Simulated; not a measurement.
Born–Oppenheimer molecular dynamics of H$_{6}$NSi (8 atoms, charge 0, multiplicity 2). It starts at the highest image of a converged band, a first-order saddle point between two minima.

All numbers below come from UKS r2SCAN/def2-SVP.

- ensemble: NVE (velocity Verlet)
- time step: 0.5 fs
- steps asked: 200
- starting velocities drawn for: 300 K
- seed: 5264

Frames 0.5 fs apart, positions in Å.

Velocities at 25 fs (Å/ps):

```
H -4.96 -7.85 -1.76
N -0.03 0.03 1.77
Si -0.51 0.39 -1.25
H -14.07 17.05 26.32
H 24.07 -13.78 -24.24
H 4.87 -2.02 -8.58
H 13.12 -8.44 8.18
H -8.52 3.65 10.40
```

```xyz
8
Properties=species:S:1:pos:R:3 time_fs=25 energy_less_start_eV=0.060 T=224
H -0.571 -0.206 -0.117
N -0.958 -0.646 -1.540
Si 0.336 0.444 1.029
H -0.689 0.162 -2.107
H -0.110 -1.286 -1.649
H -0.431 1.246 1.991
H 1.455 1.258 0.416
H 1.016 -0.631 1.823
8
Properties=species:S:1:pos:R:3 time_fs=25.5 energy_less_start_eV=0.082 T=197
H -0.574 -0.210 -0.118
N -0.958 -0.646 -1.539
Si 0.336 0.444 1.028
H -0.696 0.171 -2.095
H -0.099 -1.292 -1.661
H -0.429 1.246 1.987
H 1.461 1.254 0.420
H 1.011 -0.630 1.828
8
Properties=species:S:1:pos:R:3 time_fs=26 energy_less_start_eV=0.099 T=175
H -0.576 -0.213 -0.120
N -0.958 -0.646 -1.538
Si 0.336 0.445 1.027
H -0.702 0.181 -2.082
H -0.091 -1.295 -1.673
H -0.428 1.246 1.983
H 1.466 1.250 0.425
H 1.007 -0.628 1.833
8
Properties=species:S:1:pos:R:3 time_fs=26.5 energy_less_start_eV=0.107 T=165
H -0.579 -0.216 -0.122
N -0.958 -0.647 -1.537
Si 0.335 0.445 1.027
H -0.708 0.192 -2.070
H -0.087 -1.296 -1.685
H -0.428 1.247 1.980
H 1.471 1.245 0.429
H 1.002 -0.627 1.838
8
Properties=species:S:1:pos:R:3 time_fs=27 energy_less_start_eV=0.103 T=170
H -0.582 -0.219 -0.125
N -0.957 -0.648 -1.536
Si 0.335 0.445 1.026
H -0.713 0.204 -2.058
H -0.087 -1.293 -1.696
H -0.429 1.250 1.978
H 1.474 1.240 0.433
H 0.997 -0.626 1.842
8
Properties=species:S:1:pos:R:3 time_fs=27.5 energy_less_start_eV=0.088 T=189
H -0.585 -0.221 -0.128
N -0.956 -0.649 -1.535
Si 0.335 0.445 1.025
H -0.718 0.216 -2.046
H -0.091 -1.287 -1.706
H -0.430 1.254 1.976
H 1.477 1.236 0.438
H 0.992 -0.625 1.846
8
Properties=species:S:1:pos:R:3 time_fs=28 energy_less_start_eV=0.066 T=216
H -0.588 -0.224 -0.132
N -0.955 -0.650 -1.534
Si 0.336 0.445 1.025
H -0.722 0.228 -2.035
H -0.098 -1.278 -1.716
H -0.433 1.258 1.974
H 1.480 1.231 0.442
H 0.987 -0.624 1.849
8
Properties=species:S:1:pos:R:3 time_fs=28.5 energy_less_start_eV=0.044 T=244
H -0.591 -0.226 -0.136
N -0.953 -0.652 -1.533
Si 0.336 0.445 1.024
H -0.725 0.240 -2.023
H -0.108 -1.267 -1.726
H -0.437 1.264 1.973
H 1.481 1.226 0.446
H 0.981 -0.624 1.853
8
Properties=species:S:1:pos:R:3 time_fs=29 energy_less_start_eV=0.028 T=264
H -0.594 -0.228 -0.142
N -0.952 -0.654 -1.532
Si 0.336 0.445 1.023
H -0.729 0.250 -2.011
H -0.120 -1.254 -1.736
H -0.441 1.270 1.972
H 1.482 1.222 0.450
H 0.975 -0.624 1.856
8
Properties=species:S:1:pos:R:3 time_fs=29.5 energy_less_start_eV=0.023 T=270
H -0.597 -0.230 -0.148
N -0.950 -0.655 -1.530
Si 0.336 0.445 1.023
H -0.733 0.260 -1.998
H -0.132 -1.240 -1.745
H -0.446 1.278 1.971
H 1.482 1.218 0.454
H 0.969 -0.624 1.858
8
Properties=species:S:1:pos:R:3 time_fs=30 energy_less_start_eV=0.032 T=260
H -0.600 -0.232 -0.154
N -0.949 -0.657 -1.529
Si 0.337 0.445 1.022
H -0.736 0.267 -1.985
H -0.145 -1.226 -1.754
H -0.451 1.285 1.970
H 1.483 1.214 0.457
H 0.963 -0.625 1.861
8
Properties=species:S:1:pos:R:3 time_fs=30.5 energy_less_start_eV=0.049 T=238
H -0.603 -0.234 -0.162
N -0.947 -0.658 -1.528
Si 0.337 0.444 1.021
H -0.740 0.273 -1.971
H -0.155 -1.213 -1.764
H -0.456 1.293 1.969
H 1.483 1.210 0.460
H 0.957 -0.626 1.863
```

Of the whole run (100 fs, mean temperature of the second half 766 K): The conserved energy stayed within 1.7 meV per atom of its start (net change 0.24 meV per atom), so the integration is sound. The kinetic energy rose, since the run started high on the potential surface and went downhill. It ends in pieces (H3N + H3Si), so much of that is their flight and rotation, not heat. A run of 0.1 ps of so small a system gives no equilibrium averages.

The run took 4.9 min on 2 threads of AMD EPYC 7R43 64-Core Processor (Zen 3) (shared host), peak memory 0.17 GiB.
